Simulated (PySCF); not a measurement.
**Dipole moment and polarisability of 1-fluoropropane**

Compound: 1-fluoropropane, C3H7F.
Cartesian coordinates in Å at the PBE0-D3(BJ)/def2-TZVP level; atoms count from 1:
```xyz
11
C3H7F angstrom
C     -1.1421    0.0238    0.6150
C     -0.0635   -0.5220   -0.3063
C      1.1406    0.3837   -0.3428
F      2.1042   -0.1246   -1.1962
H     -0.7743    0.1321    1.6390
H     -2.0065   -0.6412    0.6434
H     -1.4904    1.0053    0.2825
H      0.2537   -1.5154    0.0245
H     -0.4507   -0.6319   -1.3234
H      1.5937    0.4806    0.6498
H      0.8732    1.3831   -0.7031
```

Level: CAM-B3LYP/aug-cc-pVTZ (PySCF), static field, nuclei fixed, core orbitals frozen in the response. The polarisability tensor in these axes (au):

```
x   43.50  0.30 -2.92
y    0.30 39.30  0.98
z   -2.92  0.98 39.75
```

Q: What are the eigenvalues, a third of the trace, and Δα (Δα² = ½Σ(αi − αj)² over the three pairs)?

A: Principal values 37.57, 39.88 and 45.10 au; mean 40.85 au = 6.05 Å³ = 6.74 × 10⁻⁴⁰ C²·m²/J; Δα = 6.67 au (16 % of the mean).

Q: What is the dipole moment, and where does it point?

A: (-1.59, 0.48, 1.17) D, 2.03 D in size, pointing from the negative to the positive side. Measured along this direction, the outermost atoms are F4 at the negative end and H6 at the positive end.

Q: Find the Langevin capture rate constant for H3+ (3.023 u) meeting this molecule (62.053 u), k = 2.342 × 10⁻⁹ cm³/s × √(α in Å³ / reduced mass in u).

A: The reduced mass is 2.88 u, so k = 3.39 × 10⁻⁹ cm³/s. The formula leaves out the permanent dipole, which adds to the capture rate.

Q: Traceless (Buckingham) quadrupole moment about the centre of nuclear charge: eigenvalues?

A: -5.42, 2.67, 2.75 D·Å. The values depend on the origin, since the dipole doesn't vanish. The electronic extent ⟨r²⟩ about the same centre is 368 bohr², a root-mean-square distance of 1.74 Å for the 34 electrons.

Q: Directions of the eigenvectors, and the extent of the frame along each?

A: Largest value along (0.87, -0.04, -0.48), where the nuclei span 4.47 Å; middle along (0.27, 0.86, 0.43), 2.36 Å; least along (0.40, -0.50, 0.76), 1.79 Å. The response follows the extents in order.

Q: What molar refraction does this α imply?

A: Lorentz–Lorenz: R = (4π/3)N_A α = 2.5225 cm³/(mol·Å³) × 6.05 Å³ = 15.3 cm³/mol, in the limit of long wavelengths.

Q: What depolarisation ratio follows for Rayleigh scattering of linearly polarised light, taking the static tensor?

A: ρ = 3Δα²/(45ᾱ² + 4Δα²) = 133.7/(75096 + 178.2) = 0.00178.

One conformer (not necessarily the lowest) at the PBE0-D3(BJ)/def2-TZVP geometry, without solvent, vibrations or thermal averaging.

Cost: the TDDFT CAM-B3LYP/aug-cc-pVTZ run behind this (11 atoms in its input) took 34 s of wall time on one thread of Intel Xeon 6975P-C, with a peak memory of 1.2 GiB. The host was shared with other jobs, which can slow a run.
